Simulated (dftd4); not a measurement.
CHF$_{3}$, triplet, at the geometry of the source list (a higher spin typed on purpose: for a closed-shell molecule this is an excited state); D4 for b97d in dftd4.

dftd4 was given this input:
```
$ dftd4 mol.xyz --func b97d --charge 0 --json dftd4.json --noedisp --property

# file mol.xyz
5

F      1.09170000    -0.61180000    -0.38280000
C      0.00120000     0.00460000     0.05840000
F     -1.06050000    -0.69170000    -0.33100000
F     -0.05690000     1.20690000    -0.50290000
H      0.02450000     0.09200000     1.15840000
```

Q: Predict the main parts of the log of this dftd4 run.

A: 
```
                    ____  _____ _____     ____  _  _
      -------------|  _ \|  ___|_   _|---|  _ \| || |------------
     |             | | | | |_    | | ___ | | | | || |_           |
     |             | |_| |  _|   | ||___|| |_| |__   _|          |
     |             |____/|_|     |_|     |____/   |_|            |
     |             ===================================           |
     |            E. Caldeweyher, S. Ehlert & S. Grimme          |
     |          Mulliken Center for Theoretical Chemistry        |
     |                    University of Bonn                     |
      -----------------------------------------------------------

Rational (Becke-Johnson) damping: b97d-D4-ATM
---------------------
  s6         1.0000
  s8         1.6946
  s9         1.0000
  a1         0.2890
  a2         4.1341
 alp        16.0000
--------------------

Atomic data, radii in Ångström:
------------------------------------------------------
   Z          R(cov)      r4/r2   hardness         EN
------------------------------------------------------
   9 F        0.8533     1.2638     0.6693     3.9800
   6 C        1.0000     1.6431     0.4220     2.5500
   1 H        0.4267     1.0622     0.4726     2.2000
------------------------------------------------------

Atomic reference systems (in atomic units):
----------------------------------------------------------------------------
   Z        #      CN     q+Z       C6(AA)   #      CN     q+Z       C6(AA)
----------------------------------------------------------------------------
   9 F      1  0.0000  9.0000       9.7374   2  0.7408  8.7523      11.7796
   6 C      1  0.0000  6.0000      49.3833   2  0.9189  5.8288      52.1688
            3  1.9079  5.8579      35.6972   4  2.8312  5.7775      35.8445
            5  3.7487  5.7435      28.6317   6  2.9183  5.8956      32.2504
            7  0.8556  6.2103      25.6194
   1 H      1  0.0000  1.0000       7.6362   2  0.8942  1.0000       3.0374
----------------------------------------------------------------------------

Atomic properties (in atomic units):
----------------------------------------------------------------------------
     #    Z              CN          q      C6(AA)        C8(AA)   alpha(0)
----------------------------------------------------------------------------
     1    9 F        0.7895    -0.1431     10.7136      183.3230     3.7704
     2    6 C        3.2751     0.2590     22.8840      661.8443     7.6930
     3    9 F        0.7895    -0.1431     10.7136      183.3232     3.7704
     4    9 F        0.7894    -0.1431     10.7136      183.3230     3.7704
     5    1 H        0.9226     0.1702      1.2631       15.2691     1.7576
----------------------------------------------------------------------------

Molecular properties (in atomic units):
----------------------------------------
 molecular C6                 242.4674
 molecular C8                4835.6861
----------------------------------------

Dispersion energy:      -7.4380803002619E-03 Eh

[Info] JSON dump of results written to 'dftd4.json'
```
